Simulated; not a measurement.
**AlRh3: from a trial structure to a relaxed crystal**

Computed with DFT PBE, scalar-relativistic, plane waves, PAW. Cutoff 420 eV, Γ-centred k mesh, Gaussian smearing, no spin polarisation in the final step.

The start puts AlRh3 on the TiAl3 (D0_22) structure type (I4/mmm, No. 139), with Al in place of Ti, Rh in place of Al, at a guessed volume.

```
CELL_PARAMETERS angstrom
-1.83276 1.83276 4.09395
1.83276 -1.83276 4.09395
1.83276 1.83276 -4.09395
ATOMIC_POSITIONS crystal
Al 0.00000 0.00000 0.00000
Rh 0.50000 0.50000 0.00000
Rh 0.25000 0.75000 0.50000
Rh 0.75000 0.25000 0.50000
```

Cell and atoms relax at zero pressure; the relaxation can't lower the symmetry of the start. After a coarse first stage the cell is made exact in the group found at 0.06 Å.

Formation energies are uncorrected and refer to the elements' standard structures at the same level.

(1) Which crystal results?

(2) What are its volume, energy, density and gap?

Answers

(1) It keeps I4/mmm (No. 139). The result has the TiAl3 (D0_22) structure. Conventional cell: a = 3.860 Å, c = 7.506 Å. Al has 12 Rh at 2.69–2.73 Å; Rh on Wyckoff site b (1 atom of the primitive cell) has 8 Rh at 2.69 Å and 4 Al at 2.73 Å; around Rh on Wyckoff site d (2 atoms of the primitive cell) lie 4 Al at 2.69 Å and 8 Rh at 2.69–2.73 Å.

```xyz
4
Lattice="-1.9302 1.9302 3.7530 1.9302 -1.9302 3.7530 1.9302 1.9302 -3.7530" Properties=species:S:1:pos:R:3 pbc="T T T"
Al    0.0000    0.0000    0.0000
Rh    0.0000    0.0000    3.7530
Rh    1.9302    0.0000    1.8765
Rh    0.0000    1.9302    1.8765
```

(2) The volume per atom is 13.98 Å³, the density is 9.97 g/cm³ and the energy over the elements is -0.49 eV/atom. The gap on the 16×16×16 mesh is 0 eV (a metal).

The final run used a 16×16×16 mesh on its 4-atom cell and 0.10 eV smearing. For metals, differences of a few meV/atom aren't resolved. A structure relaxed within its symmetry needn't be a true minimum.

Cost: 3 runs of about 4.4 core-minutes in all, on Arm Neoverse N1 (shared hosts).